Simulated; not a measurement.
The input, for the program:

```yaml
crystal:
  periodic: [false, false, false]
  atoms:
    - {symbol: Ga, position_ang: [0.000000, -0.326022, 0.000000]}
    - {symbol: F, position_ang: [0.000000, 0.647642, -1.442529]}
    - {symbol: F, position_ang: [0.000000, 0.647642, 1.442529]}
    - {symbol: H, position_ang: [0.000000, -1.862321, 0.000000]}
basis:
  gaussian: {orbitals: cc-pVDZ}
total_charge: 1
magnetization: {spin_polarized: false, initial_magnetization: 1}
hamiltonian: {xc: {name: PBE}}
correlation: {method: bccd_t, electrons: outside_noble_gas, diis_vectors: 1}
```

```sh
$ dft run in.yaml --threads 1 --pin off --events-out ev --progress --plain --max-ram 2393MiB
```

Log:

```
628 factors; integrals over basis functions are off by at most 7.9e-4 eV
mean field evaluation 1: about -57780.7223 eV, gradient 1.1e2 eV
mean field evaluation 2: about -57780.7144 eV, gradient 1.1e2 eV
mean field evaluation 4: about -57802.3357 eV, gradient 1.3e1 eV
mean field evaluation 8: about -57803.6930 eV, gradient 3.8e0 eV
mean field evaluation 16: about -57803.7376 eV, gradient 6.8e-1 eV
mean field evaluation 32: about -57802.2922 eV, gradient 1.4e1 eV
mean field evaluation 64: about -57803.0343 eV, gradient 3.9e-1 eV
mean field evaluation 96: about -57801.9960 eV, gradient 2.1e1 eV
mean field evaluation 128: about -57803.5320 eV, gradient 1.5e0 eV
mean field evaluation 160: about -57803.4977 eV, gradient 1.9e0 eV
mean field -57803.73901507 eV, -2124.2482280223 hartree, gradient 4.2e-7 eV, S^2 0.750000; 16 other end points of the search recorded, 0 dependent functions left out
...
16 core orbitals not correlated, not the lowest: weight in the atoms' cores, before any rotation towards them, 0.919 or more for the frozen orbitals, at most 0.075 for the correlated occupied ones
reference -57748.01308953 eV, -2122.2003380313 hartree; 9, 8 occupied and 35, 36 virtual orbitals, 628 factors
second order -13.94123451 eV of doubles, -1.00674744 eV of singles
...
cycle  31  -13.87691442 eV  change   -8.5e-6 eV  update   2.2e-5
cycle  32  -13.87692407 eV  change   -9.6e-6 eV  update   1.9e-5
cycle  33  -13.87693289 eV  change   -8.8e-6 eV  update   1.6e-5
cycle  34  -13.87694000 eV  change   -7.1e-6 eV  update   1.4e-5
cycle  35  -13.87694626 eV  change   -6.3e-6 eV  update   1.3e-5
cycle  36  -13.87695137 eV  change   -5.1e-6 eV  update   1.2e-5
cycle  37  -13.87695581 eV  change   -4.4e-6 eV  update   1.1e-5
cycle  38  -13.87695886 eV  change   -3.1e-6 eV  update   9.3e-6
cycle  39  -13.87695999 eV  change   -1.1e-6 eV  update   7.8e-6
cycle  40  -13.87695830 eV  change    1.7e-6 eV  update   6.4e-6
perturbative correction -0.42843513 eV, -0.0157447007 hartree
WARN: these amplitudes may be one of several solutions (largest doubles amplitude 0.07, level shift 9.95 eV)
Total energy: -57762.31848297 eV, -2122.7260515434 hartree
```

The singles that turn the determinant into the Brueckner one have T1 = 0.056.

Ran on 1 thread of Arm Neoverse V2, shared host: 27 s wall, 0.2 GiB peak host memory.
